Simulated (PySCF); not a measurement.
Isomers of C4H11N, mass 73.089 u with the commonest isotopes. Computed with PBE0-D3(BJ)/def2-SVP geometry optimisation, gas phase (PySCF 2.14.0). One conformer each, none proved a minimum here; rigid rotors.

Question: Order these by rotational constant A, largest first.
A. `[CH3:1][CH2:2][N:3]([CH3:4])[CH3:5]` with C1–C2–N3–C4 -64°
B. `[CH3:1][CH2:2][NH:3][CH2:4][CH3:5]` with C1–C2–N3–C4 180°, C2–N3–C4–C5 180°
C. `[CH3:1][CH2:2][CH2:3][CH2:4][NH2:5]` with C1–C2–C3–C4 179°, C2–C3–C4–N5 178°, C3–C4–N5–H 64° and -179°
D. `[CH3:1][CH:2]([CH3:3])[CH2:4][NH2:5]` with C1–C2–C4–N5 176°, C2–C4–N5–H 173° and -69° (isobutylamine)
E. `[CH3:1][CH2:2][CH2:3][NH:4][CH3:5]` with C1–C2–C3–N4 -177°, C2–C3–N4–C5 180°

Answer: E (18966 MHz), C (18169 MHz), B (17746 MHz), A (8091 MHz), D (7507 MHz).

Question: Order these by rotational constant B, smallest first.
A. `[CH3:1][CH2:2][CH2:3][NH:4][CH3:5]` with C1–C2–C3–N4 -177°, C2–C3–N4–C5 180°
B. `[CH3:1][CH2:2][N:3]([CH3:4])[CH3:5]` with C1–C2–N3–C4 -64°
C. `[CH3:1][CH2:2][NH:3][CH2:4][CH3:5]` with C1–C2–N3–C4 180°, C2–N3–C4–C5 180°
D. `[CH3:1][CH:2]([CH3:3])[CH2:4][NH2:5]` with C1–C2–C4–N5 176°, C2–C4–N5–H 173° and -69° (isobutylamine)
E. `[CH3:1][CH2:2][CH2:3][CH2:4][NH2:5]` with C1–C2–C3–C4 179°, C2–C3–C4–N5 178°, C3–C4–N5–H 64° and -179°

Answer: E (1971 MHz), A (2047 MHz), C (2114 MHz), D (3470 MHz), B (3640 MHz).

Question: Order these by rotational constant C, largest first.
A. `[CH3:1][CH2:2][N:3]([CH3:4])[CH3:5]` with C1–C2–N3–C4 -64°
B. `[CH3:1][CH2:2][CH2:3][NH:4][CH3:5]` with C1–C2–C3–N4 -177°, C2–C3–N4–C5 180°
C. `[CH3:1][CH2:2][CH2:3][CH2:4][NH2:5]` with C1–C2–C3–C4 179°, C2–C3–C4–N5 178°, C3–C4–N5–H 64° and -179° (butylamine)
D. `[CH3:1][CH:2]([CH3:3])[CH2:4][NH2:5]` with C1–C2–C4–N5 176°, C2–C4–N5–H 173° and -69° (isobutylamine)
E. `[CH3:1][CH2:2][NH:3][CH2:4][CH3:5]` with C1–C2–N3–C4 180°, C2–N3–C4–C5 180°

Answer: A (2774 MHz), D (2646 MHz), E (1992 MHz), B (1945 MHz), C (1869 MHz).

| SMILES | point group | Ia (u·Å²) | Ib (u·Å²) | Ic (u·Å²) | κ | μa (D) | μb (D) | μc (D) |
| --- | --- | --- | --- | --- | --- | --- | --- | --- |
| CCN(C)C | C1 | 62.46 | 138.86 | 182.17 | -0.67 | 0.04 | 0.02 | 0.40 |
| CCNCC | Cs | 28.48 | 239.01 | 253.67 | -0.98 | 0.00 | 0.22 | 0.76 |
| CCCCN | – | 27.81 | 256.45 | 270.39 | -0.99 | 0.28 | 0.62 | 1.07 |
| CC(C)CN | C1 | 67.32 | 145.64 | 190.99 | -0.66 | 0.57 | 1.19 | 0.38 |
| CCCNC | – | 26.65 | 246.89 | 259.82 | -0.99 | 0.01 | 0.11 | 0.82 |

Run times: 5 timed runs behind this (PBE0-D3(BJ)/def2-SVP geometry optimisation; inputs of 16 atoms) took 21 to 62 s of wall time each (median 41 s), on one thread (processor not recorded).
